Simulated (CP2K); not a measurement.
**PM6 run of C2HFO2 (SMILES O=C=C(O)F)**

What is the vertical electron affinity of C2HFO2 at PM6? 

The calculation is run with CP2K 2026.2.

4 further runs of the same task are left out: 2 that didn't finish, 2 set aside as unsound or not needed.

**1. Starting point**

C2HFO2 has 6 atoms, charge 0, and is taken as a singlet. SMILES: `O=C=C(O)F`. The coordinates come from a GFN2-xTB relaxation. This is one conformer, not always the lowest.

Bond lengths: O1–C2 1.168 Å, C2–C3 1.308 Å, C3–O4 1.361 Å, C3–F5 1.361 Å, O4–H6 0.965 Å. Angles: O1–C2–C3 178.8°, C2–C3–O4 125.2°, C2–C3–F5 119.5°, O4–C3–F5 115.3°, C3–O4–H6 107.9°.

**2. A single-point energy at PM6**

qs.inp

```
&FORCE_EVAL
    METHOD Quickstep
    &DFT
        &QS
            METHOD PM6
            EPS_DEFAULT 1.0E-10
            &SE
                &COULOMB
                    CUTOFF [angstrom] 50
                    RC_RANGE [angstrom] 0
                &END COULOMB
                &EXCHANGE
                    CUTOFF [angstrom] 50
                    RC_RANGE [angstrom] 0
                &END EXCHANGE
            &END SE
        &END QS
        &POISSON
            PERIODIC NONE
            POISSON_SOLVER ANALYTIC
        &END POISSON
        &SCF
            SCF_GUESS ATOMIC
            EPS_SCF 1.0E-07
            MAX_SCF 80
            ADDED_MOS 4
            &DIAGONALIZATION
                ALGORITHM STANDARD
            &END DIAGONALIZATION
            &MIXING
                METHOD DIRECT_P_MIXING
                ALPHA 0.4
            &END MIXING
        &END SCF
        # extra output
        &PRINT
            &MOMENTS
                PERIODIC F
                REFERENCE COM
                MAX_MOMENT 1
            &END MOMENTS
            &MO ON
                ENERGIES T
                OCCUPATION_NUMBERS T
                NDIGITS 6
                &EACH
                    QS_SCF 0
                &END EACH
                ADD_LAST NUMERIC
            &END MO
            &HIRSHFELD OFF
            &END HIRSHFELD
        &END PRINT
    &END DFT
    # atoms, cell and kinds
    &SUBSYS
        &CELL
            ABC 12.3 13.6 10.3
            PERIODIC NONE
        &END CELL
        &COORD
            O      7.319525     5.020650     5.298440
            C      6.872535     6.097240     5.221740
            C      6.383595     7.305470     5.111640
            O      5.059095     7.619310     5.119610
            F      7.232075     8.364500     5.001560
            H      4.980475     8.579350     5.056410
        &END COORD
    &END SUBSYS
&END FORCE_EVAL

&GLOBAL
    PROJECT_NAME qs
    RUN_TYPE ENERGY
    PRINT_LEVEL MEDIUM
&END GLOBAL
```

The run is started by

```bash
$ OMP_NUM_THREADS=1 cp2k.psmp qs.inp > qs.out
```

What it wrote:

```text
CP2K| version string:                                       CP2K version 2026.2
[...]
 GLOBAL| Method name                                                        CP2K
[...]
 GLOBAL| Run type                                                         ENERGY
[...]
                             - Atoms:                                          6
[...]
                             - Spherical basis functions:                     21
[...]
 Number of electrons:                                                         28
[...]
     1 P_Mix/Diag. 0.40E+00    0.0     0.89893933       -42.6747074631 -4.27E+01
[...]
    28 DIIS/Diag.  0.78E-07    0.0     0.00000009       -48.1725068005 -7.11E-14
  *** SCF run converged in    28 steps ***
  Core-core repulsion energy [eV]:                           1929.96182236325217
  Core Hamiltonian energy [eV]:                             -2178.97306933009259
  Two-electron integral energy [eV]:                        -2123.65865382830816
  Electronic energy [eV]:                                   -3240.80239624424667
  Total energy [eV]:                                        -1310.84057388099473
  Atomic reference energy [eV]:                              1307.12706957646083
  Heat of formation [kcal/mol]:                               -85.63545042354610
[...]
 SE_DIPOLE| Moment [Debye]          0.09975121      -1.13298161       0.02766693
 SE_DIPOLE| Derivative [a.u.]       0.00000000       0.00000000       0.00000000
 ENERGY| Total FORCE_EVAL ( QS ) energy [hartree]            -48.172506800500756
[...]
```

Wall time 0.28 s (1 thread of Arm Neoverse V1, shared host).

**3. The doublet anion at the same level**

qs.inp

```
&GLOBAL
  PROJECT qs
  RUN_TYPE ENERGY
  PRINT_LEVEL MEDIUM
&END GLOBAL

&FORCE_EVAL
  METHOD QS
  &DFT
    CHARGE -1
    MULTIPLICITY 2
    UKS T
    &QS
      METHOD PM6
      EPS_DEFAULT 1.0E-10
      &SE
        &COULOMB
          CUTOFF [angstrom] 50
          RC_RANGE [angstrom] 0
        &END COULOMB
        &EXCHANGE
          CUTOFF [angstrom] 50
          RC_RANGE [angstrom] 0
        &END EXCHANGE
      &END SE
    &END QS
    &POISSON
      PERIODIC NONE
      POISSON_SOLVER ANALYTIC
    &END POISSON
    &SCF
      SCF_GUESS ATOMIC
      EPS_SCF 1.0E-07
      MAX_SCF 100
      ADDED_MOS 8
      &DIAGONALIZATION
        ALGORITHM STANDARD
      &END DIAGONALIZATION
      &MIXING
        METHOD DIRECT_P_MIXING
        ALPHA 0.4
      &END MIXING
    &END SCF
    &PRINT
      &MOMENTS
        PERIODIC F
        REFERENCE COM
        MAX_MOMENT 1
      &END MOMENTS
      &MO ON
        ENERGIES T
        OCCUPATION_NUMBERS T
        NDIGITS 6
        &EACH
          QS_SCF 0
        &END EACH
        ADD_LAST NUMERIC
      &END MO
      &HIRSHFELD OFF
      &END HIRSHFELD
    &END PRINT
  &END DFT
  &SUBSYS
    &CELL
      ABC 12.3 13.6 10.3
      PERIODIC NONE
    &END CELL
    &COORD
      O      7.319525     5.020650     5.298440
      C      6.872535     6.097240     5.221740
      C      6.383595     7.305470     5.111640
      O      5.059095     7.619310     5.119610
      F      7.232075     8.364500     5.001560
      H      4.980475     8.579350     5.056410
    &END COORD
  &END SUBSYS
&END FORCE_EVAL
```

The run is started by

```bash
$ OMP_NUM_THREADS=1 cp2k.psmp qs.inp > qs.out
```

What it wrote:

```text
CP2K| version string:                                       CP2K version 2026.2
[...]
 GLOBAL| Method name                                                        CP2K
[...]
 GLOBAL| Run type                                                         ENERGY
[...]
 *** WARNING in qs_environment.F:2191 :: More ADDED_MOs requested for beta ***
 *** spin than available.                                                  ***
 *** WARNING in qs_environment.F:2210 :: More added MOs requested than     ***
 *** available. The full set of unoccupied MOs will be used. Use           ***
 *** 'ADDED_MOS -1' to always use all available MOs and to get rid of this ***
[...]
                             - Atoms:                                          6
[...]
                             - Spherical basis functions:                     21
[...]
 Number of electrons:                                                         15
[...]
     1 P_Mix/Diag. 0.40E+00    0.0     0.46022721       -43.0381783638 -4.30E+01
[...]
    59 DIIS/Diag.  0.85E-07    0.0     0.00000010       -48.2275904400 -7.11E-14
  *** SCF run converged in    59 steps ***
  Core-core repulsion energy [eV]:                           1929.96182236325217
  Core Hamiltonian energy [eV]:                             -2234.94505621610597
  Two-electron integral energy [eV]:                        -2014.71248417280640
  Electronic energy [eV]:                                   -3242.30129830250917
  Total energy [eV]:                                        -1312.33947593925723
  Atomic reference energy [eV]:                              1307.12706957646083
  Heat of formation [kcal/mol]:                              -120.20095577206008
[...]
 SE_DIPOLE| Moment [Debye]          1.20373872      -4.01988007       0.25782471
 SE_DIPOLE| Derivative [a.u.]       0.00000000       0.00000000       0.00000000
 ENERGY| Total FORCE_EVAL ( QS ) energy [hartree]            -48.227590439986493
[...]
```

It took 0.38 s on 1 thread of Arm Neoverse V1, shared host.

**4. Results**

At PM6:

| quantity | value |
| --- | --- |
| singlet C2HFO2: total energy | -48.17251 Eh |
| singlet C2HFO2: dipole moment | 1.14 D |
| singlet C2HFO2: HOMO energy | -9.07 eV |
| singlet C2HFO2: LUMO energy | -1.02 eV |
| singlet C2HFO2: HOMO–LUMO gap | 8.05 eV |
| singlet C2HFO2: heat of formation | -85.6 kcal/mol |
| doublet anion: total energy | -48.22759 Eh |
| doublet anion: HOMO energy (highest over α and β) | -1.93 eV |
| doublet anion: LUMO energy (lowest over α and β) | 6.97 eV |
| doublet anion: heat of formation | -120.2 kcal/mol |
| vertical electron affinity (to the doublet anion) | 1.499 eV |

**Reading.** At fixed nuclei the extra electron is bound by 1.50 eV (145 kJ/mol). A minimal valence basis can't be trusted even for the sign of an electron affinity.
